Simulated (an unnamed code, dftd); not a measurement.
Species: CH2Cl2, charge 0, singlet. CH2Cl2 (dichloromethane, SMILES ClCCl).
B3LYP-D3(BJ)/def2-TZVP minimum from the unnamed code:
```
C
H 1 1.0832
H 1 1.0832 2 111.91
Cl 1 1.7804 2 108.02 3 118.77
Cl 1 1.7804 2 108.02 3 -118.77
```
Charge 0, spin multiplicity 1.

Property: enthalpy of formation at 298 K (by atomisation, with harmonic B3LYP-D3(BJ) thermal terms and the atoms' measured values of the G2/97 table; no spin-orbit terms), in kcal/mol. Radicals and triplets start from unrestricted determinants; spin-orbit coupling is neglected. Correlated methods leave the cores frozen. Rows without X2C or -DK are non-relativistic. CBS(X,Y): correlation extrapolated as X^-3, Hartree-Fock from the larger set (Q,5: extrapolated as (X+1)exp(-9√X)). A bracket is a step between two methods taken in the basis named. Functionals run without relativity, which enters their misses. Double hybrids freeze cores in their MP2 part. '+ core + X2C': CCSD(T) terms for core correlation (cc-pwCVTZ, 1s frozen past Ne) and scalar relativity (cc-pVTZ-DK). Where a partner has so few electrons that a lower coupled-cluster level is exact, that level stands in.

Measured: -22.6 kcal/mol, -94.7 kJ/mol (Active Thermochemical Tables 1.112 (ions: stationary electron), as tabulated in the package chemicals); atomic spin-orbit terms, which the calculations lack, would raise the computed values.

| level | program | enthalpy of formation at 298 K (kcal/mol) | error against that value |
|---|---|---|---|
| HF/cc-pV(Q+d)Z | unnamed code | 84.9 | 107.5 |
| HF/cc-pV(5+d)Z | unnamed code | 84.7 | 107.3 |
| B2GP-PLYP-D3(BJ)/def2-TZVPD | unnamed code + dftd3 | -17.7 | 4.9 |
| MP2/CBS(cc-pV(Q+d)Z,cc-pV(5+d)Z) | unnamed code | -34.3 | -11.7 |
| CCSDT(Q)/cc-pV(D+d)Z | unnamed code | 8.7 | 31.3 |
| CCSD(T)/CBS(cc-pV(Q+d)Z,cc-pV(5+d)Z) + [CCSDT(Q) - CCSD(T)]/cc-pV(D+d)Z + core + X2C | unnamed code | -25.0 | -2.4 |
